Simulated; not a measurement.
Input (RPA@PBE/cc-pV(T+d)Z):
A basis named .json is the Basis Set Exchange file of that set.

Input:
```yaml
crystal:
  periodic: [false, false, false]
  atoms:
    - {symbol: C, position_ang: [0.90001168, -0.66433439, 0.02335932]}
    - {symbol: C, position_ang: [2.36193785, -0.21789905, 0.03889303]}
    - {symbol: C, position_ang: [-0.02985148, 0.48153405, -0.11870900]}
    - {symbol: H, position_ang: [0.66048486, -1.21536743, 0.93914298]}
    - {symbol: H, position_ang: [0.74173108, -1.38036463, -0.79710809]}
    - {symbol: H, position_ang: [3.02621892, -1.07787422, 0.13048143]}
    - {symbol: Cl, position_ang: [-1.72048215, 0.22932973, 0.03836588]}
    - {symbol: H, position_ang: [2.62212239, 0.30829953, -0.88178346]}
    - {symbol: H, position_ang: [2.55810446, 0.45311887, 0.87669814]}
    - {symbol: H, position_ang: [0.24694646, 1.41777863, -0.58091097]}
basis:
  gaussian:
    orbitals: cc-pV_T+d_Z.json
hamiltonian:
  xc: pbe
magnetization: {spin_polarized: true, initial_magnetization: 1}
correlation: {method: rpa, electrons: outside_noble_gas}
```

Output:

```
Functional definition: PBE
integrals: 0.46 GiB planned
1212 factors; integrals over basis functions are off by at most 1.0e-3 eV
mean field: 1.08 GiB planned
mean field evaluation 1: about -15706.9299 eV, gradient 5.6e1 eV
mean field evaluation 2: about -15706.9215 eV, gradient 5.6e1 eV
mean field evaluation 4: about -15721.9891 eV, gradient 7.7e0 eV
mean field evaluation 8: about -15722.2506 eV, gradient 4.8e-1 eV
mean field evaluation 16: about -15722.2509 eV, gradient 5.7e-4 eV
mean field -15722.25086318 eV, -577.7820622974 hartree, gradient 5.9e-6 eV, S^2 0.753607; 0 other end points of the search recorded, 0 dependent functions left out
8 core orbitals not correlated
reference -15689.47986820 eV, -576.5777504449 hartree; 13, 12 occupied and 192, 193 virtual orbitals, 1212 factors
Total energy: -15721.24988013 eV, -577.7452768489 hartree
```

It need not be the lowest isomer of its formula.
